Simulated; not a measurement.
System: chalcopyrite CdSnP2. Method: PBEsol (plane waves, PAW).

Numerical settings: plane-wave cutoff 520 eV, 8×8×8 k mesh, Fermi–Dirac smearing 0.01 eV, scalar-relativistic PAW data made under PBE.

Computed points:

```tsv
V (Å³/atom)	E − E_lowest (meV/atom)
24.052	8.67
24.554	2.06
25.055	0.00
25.556	2.00
26.057	7.63
```

Question: Estimate the bulk modulus and its pressure derivative from these points.

Answer: V0 = 25.048 Å³/atom, B0 = 64.9 GPa, B′ = 4.7 (fit to the energies at full precision).

Shape and atoms are relaxed at each volume.

Note: the relaxation could not lower the start's symmetry, so the cell can be a saddle point above a distorted one.

Spin–orbit coupling is not included.

Computed values are for the static lattice.
